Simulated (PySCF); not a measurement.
Gas-phase reaction: Al(CH3)3 + 2 C2H2 (acetylene) → AlH(CH3)2 + C5H6 (cyclopentadiene)

Method: PySCF energies plus ideal-gas RRHO corrections (1 bar). † marks an energy on the PBE0/def2-TZVP geometry and frequencies. MP2 freezes the core. All species are closed-shell singlets. B3LYP is the form with VWN-RPA correlation. Methyl groups turn as free rotors in Al(CH3)3, AlH(CH3)2. AlH(CH3)2: computed as isolated molecules; such fragments, hydroxides, amides, oligomers or adducts are transient or little studied in the gas. MP2 isn't extrapolated to the basis-set limit; its ΔH°(298 K) is -289.8 kJ in def2-SVP and -265.7 kJ in def2-TZVPP. The harmonic model lacks anharmonicity and excited electronic states, which grow with temperature; levels with a mode under 35 cm⁻¹ are left out.

```json
[
 {"level": "B3LYP/def2-TZVP†", "ΔE electronic, kJ": "-271", "ΔH°(298 K), kJ": "-255", "ΔS°(298 K), J/K": "-164", "ΔG°(2500 K), kJ": "181"},
 {"level": "BLYP/def2-TZVP†", "ΔE electronic, kJ": "-245", "ΔH°(298 K), kJ": "-230", "ΔS°(298 K), J/K": "-164", "ΔG°(2500 K), kJ": "207"},
 {"level": "MP2/def2-SVP†", "ΔE electronic, kJ": "-305", "ΔH°(298 K), kJ": "-290", "ΔS°(298 K), J/K": "-164", "ΔG°(2500 K), kJ": "147"},
 {"level": "PBE/def2-TZVP†", "ΔE electronic, kJ": "-313", "ΔH°(298 K), kJ": "-297", "ΔS°(298 K), J/K": "-164", "ΔG°(2500 K), kJ": "139"},
 {"level": "PBE0/def2-QZVP†", "ΔE electronic, kJ": "-327", "ΔH°(298 K), kJ": "-311", "ΔS°(298 K), J/K": "-164", "ΔG°(2500 K), kJ": "125"},
 {"level": "r2SCAN/def2-TZVP†", "ΔE electronic, kJ": "-311", "ΔH°(298 K), kJ": "-296", "ΔS°(298 K), J/K": "-164", "ΔG°(2500 K), kJ": "141"},
 {"level": "ωB97M-V/def2-TZVP†", "ΔE electronic, kJ": "-291", "ΔH°(298 K), kJ": "-275", "ΔS°(298 K), J/K": "-164", "ΔG°(2500 K), kJ": "161"}
]
```
ΔH° is lowest at PBE0/def2-QZVP† and highest at BLYP/def2-TZVP†. No reference value is set beside these.
